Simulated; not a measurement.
## Nudged elastic band run: ClH5NSi

Input file:

```yaml
crystal:
  periodic: [false, false, false]
  atoms:
    - { symbol: Si, position_ang: [-0.059717, -0.049941, -0.170929] }
    - { symbol: Cl, position_ang: [0.366249, -0.196867, 1.864615] }
    - { symbol: H, position_ang: [1.249918, 0.112317, -0.843084] }
    - { symbol: H, position_ang: [-0.948002, 1.126418, -0.313239] }
    - { symbol: "N", position_ang: [-0.851623, -1.400374, -0.864175] }
    - { symbol: H, position_ang: [-1.823675, -1.576392, -0.646762] }
    - { symbol: H, position_ang: [-0.347023, -2.266417, -0.999598] }
    - { symbol: H, position_ang: [0.031673, 0.121754, 5.259372] }
magnetization:
  spin_polarized: true
  initial_magnetization: 1
basis:
  gaussian: { orbitals: "6-31G*" }
hamiltonian:
  xc: pbe0
  dispersion: d4
neb:
  order_check: false
  images: 7
  f_tol: 0.05
  max_iterations: 60
  final_atoms:
    - { symbol: Si, position_ang: [0.06193171, -0.08799254, -0.37086939] }
    - { symbol: Cl, position_ang: [0.19504991, -0.04912027, 3.4098436] }
    - { symbol: H, position_ang: [1.17095259, 0.1459391, -1.3470578] }
    - { symbol: H, position_ang: [-0.83816152, 1.10758506, -0.33614023] }
    - { symbol: "N", position_ang: [-0.87778697, -1.41847447, -0.98580676] }
    - { symbol: H, position_ang: [-1.76886947, -1.6212843, -0.55049732] }
    - { symbol: H, position_ang: [-0.39946918, -2.2800628, -1.21768283] }
    - { symbol: H, position_ang: [0.07415292, 0.07390821, 4.68441072] }
  initial_path:
    images:
      - { positions_ang: [[-0.059717, -0.049941, -0.170929], [0.366249, -0.196867, 1.864615], [1.249918, 0.112317, -0.843084], [-0.948002, 1.126418, -0.313239], [-0.851623, -1.400374, -0.864175], [-1.823675, -1.576392, -0.646762], [-0.347023, -2.266417, -0.999598], [0.031673, 0.121754, 5.259372]] }
      - { positions_ang: [[-0.04736644, -0.03608179, -0.12829783], [0.27896478, -0.14963196, 1.9933112], [1.27761637, 0.09001663, -0.75789946], [-0.89008362, 1.14284303, -0.35288295], [-0.85332785, -1.42161511, -0.79942834], [-1.71249645, -1.71009129, -0.46661243], [-0.4683508, -2.13192069, -1.15883477], [0.03284401, 0.08697918, 4.95684458]] }
      - { positions_ang: [[-0.03501588, -0.02222259, -0.08566666], [0.19168056, -0.10239692, 2.12200739], [1.30531474, 0.06771627, -0.67271492], [-0.83216524, 1.15926806, -0.3925269], [-0.85503271, -1.44285622, -0.73468167], [-1.60131789, -1.84379058, -0.28646286], [-0.5896786, -1.99742438, -1.31807155], [0.03401502, 0.05220436, 4.65431717]] }
      - { positions_ang: [[-0.02266531, -0.00836338, -0.04303549], [0.10439634, -0.05516188, 2.25070359], [1.33301311, 0.0454159, -0.58753038], [-0.77424686, 1.17569309, -0.43217086], [-0.85673756, -1.46409733, -0.66993501], [-1.49013934, -1.97748987, -0.10631328], [-0.71100641, -1.86292807, -1.47730832], [0.03518602, 0.01742954, 4.35178975]] }
      - { positions_ang: [[-0.01031475, 0.00549583, -0.00040433], [0.01711212, -0.00792684, 2.37939978], [1.36071149, 0.02311554, -0.50234583], [-0.71632848, 1.19211812, -0.47181481], [-0.85844241, -1.48533844, -0.60518834], [-1.37896078, -2.11118916, 0.07383629], [-0.83233421, -1.72843176, -1.63654509], [0.03635703, -0.01734527, 4.04926233]] }
      - { positions_ang: [[0.00774686, -0.01787626, -0.09302059], [0.06159657, -0.0182252, 2.63701074], [1.31327176, 0.05382143, -0.71352383], [-0.74678674, 1.17098485, -0.43789616], [-0.86327855, -1.46862245, -0.70034295], [-1.47643795, -1.98871294, -0.08224711], [-0.72411795, -1.86633952, -1.53182952], [0.045806, 0.0054681, 4.20804943]] }
      - { positions_ang: [[0.02580848, -0.04124835, -0.18563686], [0.10608101, -0.02852356, 2.89462169], [1.26583204, 0.08452732, -0.92470182], [-0.777245, 1.14985159, -0.40397752], [-0.86811469, -1.45190646, -0.79549755], [-1.57391512, -1.86623673, -0.23833051], [-0.61590169, -2.00424728, -1.42711396], [0.05525498, 0.02828147, 4.36683653]] }
      - { positions_ang: [[0.0438701, -0.06462044, -0.27825313], [0.15056546, -0.03882191, 3.15223265], [1.21839232, 0.11523321, -1.13587981], [-0.80770326, 1.12871833, -0.37005887], [-0.87295083, -1.43519046, -0.89065216], [-1.67139229, -1.74376052, -0.39441392], [-0.50768543, -2.14215504, -1.32239839], [0.06470395, 0.05109484, 4.52562363]] }
      - { positions_ang: [[0.06193171, -0.08799254, -0.37086939], [0.19504991, -0.04912027, 3.4098436], [1.17095259, 0.1459391, -1.3470578], [-0.83816152, 1.10758506, -0.33614023], [-0.87778697, -1.41847447, -0.98580676], [-1.76886947, -1.6212843, -0.55049732], [-0.39946918, -2.2800628, -1.21768283], [0.07415292, 0.07390821, 4.68441072]] }
```

Command:

```bash
$ dft run input.yaml --threads 1 --pin off --max-ram 2048MiB --backend cpu --events-out ev --progress --plain --runs-dir out
```

Output, in part (warnings, iteration lines, the closing report on the highest movable image, with atoms numbered from 0):

```
NEB end point (image 0): max|allowed force component| = 1.669e-2 eV/Å (the criterion of neb.relax_end_points is 1.000e-2)
NEB end point (image 8): max|allowed force component| = 2.266e-2 eV/Å (the criterion of neb.relax_end_points is 1.000e-2)
NEB iter   1: max|band force component| = 1.001e1 eV/Å  barrier→ = 1.5803 eV  barrier← = 1.1204 eV  Δτ_max = 0.2000 Å  (253 SCF iters)
NEB iter   2: max|band force component| = 1.550e0 eV/Å  barrier→ = 0.9736 eV  barrier← = 0.5138 eV  Δτ_max = 0.2000 Å  (208 SCF iters)
NEB iter   3: max|band force component| = 1.304e0 eV/Å  barrier→ = 0.8255 eV  barrier← = 0.3656 eV  Δτ_max = 0.1932 Å  (207 SCF iters)
NEB iter   4: max|band force component| = 7.282e-1 eV/Å  barrier→ = 0.8840 eV  barrier← = 0.4241 eV  Δτ_max = 0.2000 Å  (203 SCF iters)
NEB iter   5: max|band force component| = 1.489e0 eV/Å  barrier→ = 1.0214 eV  barrier← = 0.5615 eV  Δτ_max = 0.1013 Å  (207 SCF iters)
NEB iter   6: max|band force component| = 4.338e-1 eV/Å  barrier→ = 0.9281 eV  barrier← = 0.4682 eV  CI = image 4  Δτ_max = 0.1988 Å  (207 SCF iters)
NEB iter   7: max|band force component| = 9.817e-1 eV/Å  barrier→ = 0.8701 eV  barrier← = 0.4102 eV  CI = image 4  Δτ_max = 0.1008 Å  (204 SCF iters)
NEB iter   8: max|band force component| = 4.201e-1 eV/Å  barrier→ = 0.8619 eV  barrier← = 0.4020 eV  CI = image 4  Δτ_max = 0.1606 Å  (202 SCF iters)
NEB iter   9: max|band force component| = 1.629e0 eV/Å  barrier→ = 0.8575 eV  barrier← = 0.3976 eV  CI = image 4  Δτ_max = 0.0809 Å  (203 SCF iters)
NEB iter  10: max|band force component| = 2.798e-1 eV/Å  barrier→ = 0.8553 eV  barrier← = 0.3954 eV  CI = image 4  Δτ_max = 0.0854 Å  (198 SCF iters)
NEB iter  11: max|band force component| = 2.790e-1 eV/Å  barrier→ = 0.8544 eV  barrier← = 0.3945 eV  CI = image 4  Δτ_max = 0.1076 Å  (200 SCF iters)
NEB iter  12: max|band force component| = 7.483e-1 eV/Å  barrier→ = 0.8542 eV  barrier← = 0.3943 eV  CI = image 4  Δτ_max = 0.0547 Å  (188 SCF iters)
NEB iter  13: max|band force component| = 6.960e-2 eV/Å  barrier→ = 0.8541 eV  barrier← = 0.3942 eV  CI = image 4  Δτ_max = 0.0903 Å  (184 SCF iters)
NEB iter  14: max|band force component| = 2.541e-1 eV/Å  barrier→ = 0.8541 eV  barrier← = 0.3942 eV  CI = image 4  Δτ_max = 0.0454 Å  (177 SCF iters)
NEB iter  15: max|band force component| = 3.730e-2 eV/Å  barrier→ = 0.8540 eV  barrier← = 0.3942 eV  CI = image 4  Δτ_max = 0.0000 Å  (370 SCF iters)
Total energy: -21960.03944501 eV, -807.0165645548 hartree
Atom 0 at    -0.132291    -0.043697     0.005968 Å, force    -0.002194     0.000159     0.001777 eV/Å
Atom 1 at     0.127877    -0.091921     2.436275 Å, force    -0.000228     0.000075    -0.001408 eV/Å
Atom 2 at     1.253059     0.132380    -0.507451 Å, force     0.000886     0.000077    -0.000782 eV/Å
Atom 3 at    -0.994861     1.142205    -0.246299 Å, force     0.000474    -0.000305    -0.000402 eV/Å
Atom 4 at    -0.834831    -1.401293    -0.791249 Å, force    -0.001789    -0.001636     0.000088 eV/Å
Atom 5 at    -1.822711    -1.587001    -0.674579 Å, force     0.004052     0.000634    -0.000382 eV/Å
Atom 6 at    -0.311847    -2.265565    -0.849803 Å, force    -0.001534     0.000943    -0.000239 eV/Å
Atom 7 at     0.333404    -0.014610     3.913338 Å, force     0.000332     0.000053     0.001348 eV/Å
Dipole moment:    -0.172843    -0.311057    -0.285679 e Å
```

The forces met the threshold. A vibrational analysis at the climbing image gives one clearly imaginary mode, 451i cm⁻¹: a first-order saddle point.

Final band (atoms are numbered from 1 in the order of the input):

```json
{"image": "0", "path coordinate (Å)": "0.00", "energy (eV)": "0.00", "Si1–Cl2 (Å)": "2.08", "Cl2–H8 (Å)": "3.43"}
{"image": "1", "path coordinate (Å)": "0.49", "energy (eV)": "0.00", "Si1–Cl2 (Å)": "2.08", "Cl2–H8 (Å)": "3.24"}
{"image": "2", "path coordinate (Å)": "0.98", "energy (eV)": "0.02", "Si1–Cl2 (Å)": "2.08", "Cl2–H8 (Å)": "2.73"}
{"image": "3", "path coordinate (Å)": "1.47", "energy (eV)": "0.17", "Si1–Cl2 (Å)": "2.10", "Cl2–H8 (Å)": "2.18"}
{"image": "4", "path coordinate (Å)": "1.96", "energy (eV)": "0.85", "Si1–Cl2 (Å)": "2.44", "Cl2–H8 (Å)": "1.49"}
{"image": "5", "path coordinate (Å)": "2.48", "energy (eV)": "0.58", "Si1–Cl2 (Å)": "2.96", "Cl2–H8 (Å)": "1.30"}
{"image": "6", "path coordinate (Å)": "3.00", "energy (eV)": "0.48", "Si1–Cl2 (Å)": "3.37", "Cl2–H8 (Å)": "1.29"}
{"image": "7", "path coordinate (Å)": "3.52", "energy (eV)": "0.46", "Si1–Cl2 (Å)": "3.75", "Cl2–H8 (Å)": "1.29"}
{"image": "8", "path coordinate (Å)": "4.04", "energy (eV)": "0.46", "Si1–Cl2 (Å)": "3.78", "Cl2–H8 (Å)": "1.29"}
```

Run time: 2.6 min on 1 thread of AMD EPYC 9R45 96-Core Processor (Zen 5) (shared host), peak memory 0.18 GiB.
